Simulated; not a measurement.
System: AlH₃ (charge 0, singlet). 
Coordinates optimised at B3LYP-D3(BJ)/def2-TZVP:
```xyz
4

Al     0.0000     0.0000     0.0000
H      0.6795    -0.4285     1.3607
H     -0.3300     1.5209    -0.2737
H     -0.3495    -1.0923    -1.0870
```
Charge 0, spin multiplicity 1.

Basis-set convergence of Hartree-Fock and CCSD correlation energies (hartree) with the program. Valence correlation only, unless marked. No spin-orbit coupling. Non-relativistic.

```tsv
basis	functions	E(HF)	E(corr, CCSD)
def2-SVP	33	-243.55590	-0.09889
def2-TZVPP	84	-243.64177	-0.11743
def2-QZVPP	160	-243.64932	-0.12197
```

Extrapolating the two largest sets (X = 3 and 4) as X^-3: E(corr) = (64·(-0.12197) - 27·(-0.11743))/37 = -0.1253 Eh, an estimate of the basis-set limit. The largest set recovers 97.4 % of it, the smallest 78.9 %.
